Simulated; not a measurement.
# CHF: interaction energy of a dimer with the counterpoise correction from a Python script

How strongly do two molecules of CHF bind, and how much of that is basis error? Aim: the interaction energy of a dimer with the counterpoise correction, for CHF, run from a script. SMILES: [CH]F.

Computed with an electronic-structure code through its Python package. Level of theory: r2SCAN+D4/cc-pVDZ.

## Step 1: The structure

Bond lengths: C1–F2 1.316 Å, C1–H3 1.069 Å. Angles: F2–C1–H3 121.3°.

No structure file is read: the coordinates are typed or built in the script.

## Step 2: Script

The input, dimer.py:

```python
"""Interaction energy of two CHF molecules, with the counterpoise correction."""

import dft

BASIS_SET = "cc-pVDZ"
XC = "r2scan"
VDW = "d4"

FIRST = [
    ("C", (-0.1281, -0.3592, -0.1064)),
    ("F", (0.9696, -0.0113, 0.5302)),
    ("H", (-0.8415, 0.3705, -0.4238)),
]
SECOND = [
    ("C", (-0.4825, 1.1619, -2.8167)),
    ("F", (-1.6463, 0.949, -2.2409)),
    ("H", (0.4346, 1.0069, -2.2905)),
]

def energy(atoms, ghosts=()):
    molecule = dft.Crystal.molecule()
    for symbol, xyz in atoms:
        molecule = molecule.atom(symbol, xyz)
    calc = (
        molecule.calculation()
        .basis(gaussian=BASIS_SET)
        .functional(XC, dispersion=VDW)
    )
    deck = calc.input()
    if ghosts:
        deck = deck.set(dft.key.basis.gaussian.ghost_atoms, [{"symbol": s, "position_ang": list(xyz)} for s, xyz in ghosts])
    return dft.Session.from_dict(deck).plan().execute().report["free_energy_ev"]

# ghost atoms carry the functions of the partner
both = energy(FIRST + SECOND)
alone = energy(FIRST) + energy(SECOND)
ghosted = energy(FIRST, SECOND) + energy(SECOND, FIRST)
print(f"dimer {both:.6f} eV")
print(f"interaction, uncorrected   {23.060548 * (both - alone):8.3f} kcal/mol")
print(f"interaction, counterpoise  {23.060548 * (both - ghosted):8.3f} kcal/mol")
print(f"basis-set superposition    {23.060548 * (alone - ghosted):8.3f} kcal/mol")
```

## Step 3: The calls as engine input

The engine receives this input (first run):

```yaml
crystal:
  periodic: [false, false, false]
  atoms:
    - { symbol: C, position_ang: [-0.1281, -0.3592, -0.1064] }
    - { symbol: F, position_ang: [0.9696, -0.0113, 0.5302] }
    - { symbol: H, position_ang: [-0.8415, 0.3705, -0.4238] }
    - { symbol: C, position_ang: [-0.4825, 1.1619, -2.8167] }
    - { symbol: F, position_ang: [-1.6463, 0.949, -2.2409] }
    - { symbol: H, position_ang: [0.4346, 1.0069, -2.2905] }
basis:
  gaussian:
    orbitals: cc-pVDZ
hamiltonian:
  xc: r2scan
  dispersion: d4
```

## Step 4: The run

Started as:

```sh
$ python dimer.py
```

The log of the run:

```text
dimer -7527.919678 eV
interaction, uncorrected     -2.752 kcal/mol
interaction, counterpoise    -0.839 kcal/mol
basis-set superposition       1.912 kcal/mol
```

Run time: 6.4 s. Hardware: 1 thread of Arm Neoverse V2, shared host; peak memory 0.17 GiB.

## Step 5: What changed from run to run

The engine's inputs for some of the other runs:

Run 3, against run 1:

```diff
@@ -4,3 +3,0 @@
-    - { symbol: C, position_ang: [-0.1281, -0.3592, -0.1064] }
-    - { symbol: F, position_ang: [0.9696, -0.0113, 0.5302] }
-    - { symbol: H, position_ang: [-0.8415, 0.3705, -0.4238] }
```

Run 4, against run 1:

```diff
@@ -7,3 +6,0 @@
-    - { symbol: C, position_ang: [-0.4825, 1.1619, -2.8167] }
-    - { symbol: F, position_ang: [-1.6463, 0.949, -2.2409] }
-    - { symbol: H, position_ang: [0.4346, 1.0069, -2.2905] }
@@ -12,0 +10,4 @@
+    ghost_atoms:
+      - { symbol: C, position_ang: [-0.4825, 1.1619, -2.8167] }
+      - { symbol: F, position_ang: [-1.6463, 0.949, -2.2409] }
+      - { symbol: H, position_ang: [0.4346, 1.0069, -2.2905] }
```

Run 5, against run 1:

```diff
@@ -4,3 +3,0 @@
-    - { symbol: C, position_ang: [-0.1281, -0.3592, -0.1064] }
-    - { symbol: F, position_ang: [0.9696, -0.0113, 0.5302] }
-    - { symbol: H, position_ang: [-0.8415, 0.3705, -0.4238] }
@@ -12,0 +10,4 @@
+    ghost_atoms:
+      - { symbol: C, position_ang: [-0.1281, -0.3592, -0.1064] }
+      - { symbol: F, position_ang: [0.9696, -0.0113, 0.5302] }
+      - { symbol: H, position_ang: [-0.8415, 0.3705, -0.4238] }
```

Lines on the test bed's own set-up are left out of the output.

## Step 6: The engine's runs

One row for each of the 5 runs:

```tsv
run	system	ghost atoms	energy (eV)	SCF cycles	CPU time (s)
1	C2H2F2	not set	-7527.9197	21	2
2	CHF	not set	-3763.9003	17	0.63
3	CHF	not set	-3763.9000	17	0.64
4	CHF	a list of 3	-3763.9150	16	1.4
5	CHF	a list of 3	-3763.9683	16	1.4
```

Totals carry meaning only in balanced differences at one level of theory.

## Step 7: Summary of results

| quantity | value |
| --- | --- |
| interaction energy, uncorrected | -2.752 kcal/mol |
| interaction energy, counterpoise | -0.839 kcal/mol |
| runs compared | 5 |

The counterpoise correction takes away 70 % of the apparent binding. Uncorrected it is -2.752 kcal/mol, with the counterpoise correction -0.839 kcal/mol; the difference, 1.91 kcal/mol, is the superposition error. The dimer is a generated trial pose of unrelaxed monomers, not a minimum, so the figure is no binding energy, and the basis set is small.
